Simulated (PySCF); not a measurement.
# PO2 (SMILES [O]P=O) at UHF/3-21G

What is the vertical ionisation energy of PO2 at UHF/3-21G? The job is set up through a Python script.

The calculation is run with PySCF 2.14.0.

4 further runs of the same task are left out: 4 set aside as unsound or not needed. Runs told in other sessions of the task aren't counted.

### 1 Starting point

PO2: 3 atoms, total charge 0, spin state doublet. SMILES: `[O]P=O`. Geometry: relaxed at GFN2-xTB.

Bond lengths: O1–P2 1.464 Å, P2–O3 1.464 Å. Angles: O1–P2–O3 123.4°.

### 2 The energy at UHF/3-21G

File start.xyz:

```xyz
3
O2P
O      0.331710     1.226310     0.317670
P     -0.403940     0.077030    -0.212130
O      0.072230    -1.303340    -0.105540
```

File input.py:

```python
from pyscf import gto

mol = gto.Mole()
mol.atom = 'start.xyz'
mol.basis = '3-21g'
mol.charge = 0
mol.spin = 1
mol.verbose = 4
mol.max_memory = 1860
mol.build()

mf = mol.UHF()
mf.conv_tol = 1e-10
mf.kernel()
if not mf.converged:
    mf = mf.newton().run(mf.mo_coeff, mf.mo_occ)

e_final = mf.e_tot
print('E(%s) = %.9f' % ('HF', e_final))
```

Command:

```
$ OMP_NUM_THREADS=1 python input.py
```

The program printed:

```text
PySCF version 2.14.0

[INPUT] num. atoms = 3
[INPUT] num. electrons = 31
[INPUT] charge = 0
[INPUT] spin (= nelec alpha-beta = 2S) = 1
[INPUT] symmetry False subgroup None
[INPUT] Mole.unit = angstrom
[INPUT] Symbol           X                Y                Z      unit          X                Y                Z       unit  Magmom
[INPUT]  1 O      0.331710000000   1.226310000000   0.317670000000 AA    0.626841052779   2.317390043815   0.600309297991 Bohr   0.0
[INPUT]  2 P     -0.403940000000   0.077030000000  -0.212130000000 AA   -0.763335970757   0.145565603375  -0.400867602804 Bohr   0.0
[INPUT]  3 O      0.072230000000  -1.303340000000  -0.105540000000 AA    0.136494917977  -2.462955647191  -0.199441695187 Bohr   0.0

nuclear repulsion = 99.8915577987568
number of shells = 17
number of NR pGTOs = 57
number of NR cGTOs = 31
basis = 3-21g
ecp = {}

******** <class 'pyscf.scf.uhf.UHF'> ********
method = UHF
initial guess = minao
damping factor = 0
level_shift factor = 0
DIIS = <class 'pyscf.scf.diis.CDIIS'>
diis_start_cycle = 1
diis_space = 8
diis_damp = 0
SCF conv_tol = 1e-10
SCF conv_tol_grad = None
SCF max_cycles = 50
direct_scf = True
direct_scf_tol = 1e-13
number electrons alpha = 16  beta = 15
Set gradient conv threshold to 1e-05
init E= -488.013169536636
[... the frontier-level lines of each cycle are left out ...]

cycle= 1 E= -487.629406968817  delta_E= 0.384  |g|= 0.54  |ddm|= 1.68
cycle= 2 E= -487.705114289057  delta_E= -0.0757  |g|= 0.429  |ddm|= 0.807
cycle= 3 E= -487.773096104787  delta_E= -0.068  |g|= 0.0364  |ddm|= 0.296
cycle= 4 E= -487.775198784322  delta_E= -0.0021  |g|= 0.0186  |ddm|= 0.0756
cycle= 5 E= -487.77615059874  delta_E= -0.000952  |g|= 0.0095  |ddm|= 0.0595
cycle= 6 E= -487.776513377117  delta_E= -0.000363  |g|= 0.00442  |ddm|= 0.041
cycle= 7 E= -487.776606345781  delta_E= -9.3e-05  |g|= 0.0022  |ddm|= 0.0239
cycle= 8 E= -487.776615233395  delta_E= -8.89e-06  |g|= 0.00112  |ddm|= 0.00568
cycle= 9 E= -487.776618256018  delta_E= -3.02e-06  |g|= 0.000429  |ddm|= 0.00355
cycle= 10 E= -487.776618856664  delta_E= -6.01e-07  |g|= 0.000147  |ddm|= 0.00161
cycle= 11 E= -487.776618932668  delta_E= -7.6e-08  |g|= 7.31e-05  |ddm|= 0.000547
cycle= 12 E= -487.776618954612  delta_E= -2.19e-08  |g|= 6.16e-05  |ddm|= 0.000255
cycle= 13 E= -487.776618970433  delta_E= -1.58e-08  |g|= 6.13e-05  |ddm|= 0.000204
cycle= 14 E= -487.776618977078  delta_E= -6.65e-09  |g|= 6.22e-05  |ddm|= 8.41e-05
cycle= 15 E= -487.776618940727  delta_E= 3.64e-08  |g|= 5.45e-05  |ddm|= 0.000494
cycle= 16 E= -487.776618852052  delta_E= 8.87e-08  |g|= 2.08e-05  |ddm|= 0.002
cycle= 17 E= -487.77661884245  delta_E= 9.6e-09  |g|= 5.02e-06  |ddm|= 0.000862
cycle= 18 E= -487.776618842452  delta_E= -1.93e-12  |g|= 2.55e-06  |ddm|= 5.43e-05
Extra cycle  E= -487.776618842463  delta_E= -1.11e-11  |g|= 1.81e-06  |ddm|= 4.17e-06
converged SCF energy = -487.776618842463  <S^2> = 0.78308  2S+1 = 2.0328109
E(HF) = -487.776618842
```

It took 0.68 s on 1 thread of Arm Neoverse V2, shared host; peak memory 0.12 GiB.

### 3 The singlet cation

File calc.py:

```python
from pyscf import gto

molecule = gto.M(
    atom='''
O    0.331710   1.226310   0.317670
P   -0.403940   0.077030  -0.212130
O    0.072230  -1.303340  -0.105540
''',
    verbose=3,
    max_memory=1860,
    basis='3-21g',
    charge=1,
)

myscf = molecule.RHF()
myscf.conv_tol = 1e-10
myscf.kernel()
if not myscf.converged:
    myscf = myscf.newton().run(myscf.mo_coeff, myscf.mo_occ)

e_tot = myscf.e_tot
print('E = %.10f Eh' % e_tot)
```

Command:

```
$ OMP_NUM_THREADS=1 python calc.py
```

The program printed:

```text
converged SCF energy = -487.349914311108
E = -487.3499143111 Eh
```

Wall time 0.69 s (1 thread of Arm Neoverse V2, shared host); peak memory 0.11 GiB.

### 4 What came out

At UHF/3-21G:

| quantity | value |
| --- | --- |
| doublet PO2: total energy | -487.77662 Eh |
| doublet PO2: dipole moment | 2.24 D |
| doublet PO2: HOMO energy (highest over α and β) | -12.24 eV |
| doublet PO2: LUMO energy (lowest over α and β) | -0.84 eV |
| doublet PO2: ⟨S²⟩ | 0.783 |
| singlet cation: total energy | -487.34991 Eh |
| singlet cation: HOMO energy | -22.10 eV |
| singlet cation: LUMO energy | -10.75 eV |
| singlet cation: HOMO–LUMO gap | 11.36 eV |
| vertical ionisation energy (to the singlet cation) | 11.611 eV |

What this shows: Removing an electron at fixed nuclei costs 11.61 eV (1120 kJ/mol). Mulliken charges (doublet PO2) run from -0.68 on O3 to +1.36 on P2; they depend strongly on the basis. Mulliken charges (singlet cation) run from -0.43 on O1 to +1.85 on P2.
